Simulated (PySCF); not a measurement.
**doublet CH5P+: levels of theory compared**

We compute a comparison of 5 runs (UM06-2X/STO-3G, UPBE0/STO-3G, USVWN5/STO-3G, UMP2/STO-3G, UCISD/STO-3G) of doublet CH5P+. Input form: a Python script.

The results are computed with PySCF 2.14.0.

## Step 1: Starting point

CH5P+: 7 atoms, total charge +1, spin state doublet. As SMILES of the parent species, `C=[PH3]`. Geometry: a GFN2-xTB relaxation, a rough one for these elements and not checked as a minimum. That shape belongs to the parent species and isn't relaxed for this state.

Bond lengths: C1–P2 1.692 Å, C1–H3 1.088 Å, C1–H4 1.088 Å, P2–H5 1.426 Å, P2–H6 1.380 Å, P2–H7 1.380 Å. Angles: C1–P2–H5 137.6°, C1–P2–H6 109.7°, C1–P2–H7 109.8°, P2–C1–H3 110.9°, P2–C1–H4 110.8°, H5–P2–H6 96.2°, H5–P2–H7 96.2°, H6–P2–H7 102.0°, H3–C1–H4 111.4°.

## Step 2: The energy at UM06-2X/STO-3G (run 1)

Input file job.py:

```python
from pyscf import gto, dft

molecule = gto.Mole()
molecule.atom = '''
C     -0.281680    -1.050340     0.348250
P      0.149100     0.529870    -0.077390
H      0.421910    -1.770040    -0.065370
H     -1.301990    -1.269010     0.039840
H      0.297370     1.296230    -1.271240
H     -0.671430     1.427630     0.575220
H      1.386720     0.835670     0.450710
'''
molecule.verbose = 4
molecule.spin = 1
molecule.charge = 1
molecule.basis = 'sto-3g'
molecule.max_memory = 1860
molecule.build()

calc0 = dft.UKS(molecule)
calc0.xc = 'm06-2x'
calc0.conv_tol = 1e-10
calc0.grids.level = 5
calc0.kernel()
if not calc0.converged:
    calc0 = calc0.newton().run(calc0.mo_coeff, calc0.mo_occ)

e_tot = calc0.e_tot
print(f'total energy: {e_tot:.8f} hartree')
```

On the command line:

```sh
OMP_NUM_THREADS=1 python job.py
```

Output:

```text
PySCF version 2.14.0

[... 98 lines left out ...]
converged SCF energy = -377.791848939643  <S^2> = 0.75497153  2S+1 = 2.0049654
total energy: -377.79184894 hartree
```

Run time: 8.1 s. Hardware: 1 thread of Arm Neoverse V1, shared host; peak memory 0.24 GiB.

## Step 3: The energy at UPBE0/STO-3G (run 2)

Input file input.py:

```python
from pyscf import gto, dft

system = gto.Mole()
system.atom = '''
C       -0.281680      -1.050340       0.348250
P        0.149100       0.529870      -0.077390
H        0.421910      -1.770040      -0.065370
H       -1.301990      -1.269010       0.039840
H        0.297370       1.296230      -1.271240
H       -0.671430       1.427630       0.575220
H        1.386720       0.835670       0.450710
'''
system.spin = 1
system.max_memory = 1860
system.verbose = 4
system.basis = 'sto-3g'
system.charge = 1
system.build()

mf = dft.UKS(system)
mf.xc = 'pbe0'
mf.grids.level = 5
mf.conv_tol = 1e-10
mf.kernel()
if not mf.converged:
    mf = mf.newton().run(mf.mo_coeff, mf.mo_occ)

e_final = mf.e_tot
print(f'total energy: {e_final:.8f} hartree')
```

On the command line:

```sh
OMP_NUM_THREADS=1 python input.py
```

Output:

```text
PySCF version 2.14.0

[... 96 lines left out ...]
converged SCF energy = -377.625798883907  <S^2> = 0.75414989  2S+1 = 2.0041456
total energy: -377.62579888 hartree
```

Wall time 5.1 s (1 thread of Arm Neoverse V1, shared host); peak memory 0.21 GiB.

Runs 3 to 4 aren't shown in full; the table further down has their settings and results.

## Step 4: A single-point energy at UCISD/STO-3G (run 5)

Input file job.py:

```python
from pyscf import gto, ci

mol = gto.Mole()
mol.atom = [
    ('C', (-0.281680, -1.050340, 0.348250)),
    ('P', (0.149100, 0.529870, -0.077390)),
    ('H', (0.421910, -1.770040, -0.065370)),
    ('H', (-1.301990, -1.269010, 0.039840)),
    ('H', (0.297370, 1.296230, -1.271240)),
    ('H', (-0.671430, 1.427630, 0.575220)),
    ('H', (1.386720, 0.835670, 0.450710)),
]
mol.charge = 1
mol.max_memory = 1860
mol.verbose = 3
mol.spin = 1
mol.basis = 'sto-3g'
mol.build()

mf = mol.UHF()
mf.conv_tol = 1e-10
mf.kernel()
if not mf.converged:
    mf = mf.newton().run(mf.mo_coeff, mf.mo_occ)

cisd = ci.CISD(mf, frozen=6)
cisd.kernel()
etot = cisd.e_tot
print('E(%s) = %.9f' % ('CISD', etot))
```

On the command line:

```sh
OMP_NUM_THREADS=1 python job.py
```

Output:

```text
converged SCF energy = -376.943063593895  <S^2> = 0.76255925  2S+1 = 2.0125201
E(UCISD) = -377.0548585577594  E_corr = -0.1117949638641365
E(CISD) = -377.054858558
```

It took 0.91 s on 1 thread of Arm Neoverse V1, shared host; peak memory 0.12 GiB.

## Step 5: All runs side by side

| run | level | integration grid | frozen core orbitals | energy (Eh) | HOMO energy (eV) | LUMO energy (eV) | ⟨S²⟩ | wall time |
| --- | --- | --- | --- | --- | --- | --- | --- | --- |
| 1 | UM06-2X/STO-3G | 5 | – | -377.791849 | -14.70 | -5.44 | 0.755 | 8.1 s |
| 2 | UPBE0/STO-3G | 5 | – | -377.625799 | -13.53 | -7.18 | 0.754 | 5.1 s |
| 3 | USVWN5/STO-3G | 5 | – | -376.086681 | -11.51 | -9.07 | 0.753 | 3.3 s |
| 4 | UMP2/STO-3G | – | 6 | -377.025012 | -17.86 | -1.30 | 0.763 | 0.87 s |
| 5 | UCISD/STO-3G | – | 6 | -377.054859 | -17.86 | -1.30 | 0.763 | 0.91 s |

## Step 6: What came out

```
                                                         quantity          value
                                              run 5: total energy  -377.05486 Eh
run 5: HOMO energy (Hartree–Fock orbitals) (highest over α and β)      -17.86 eV
 run 5: LUMO energy (Hartree–Fock orbitals) (lowest over α and β)       -1.30 eV
               run 5: correlation energy (6 core orbitals frozen)     -111.8 mEh
                                                      run 5: ⟨S²⟩          0.763
```

What this shows: Totals of different functionals can't be ranked against each other. All runs together took 18 s, the longest 8.1 s.
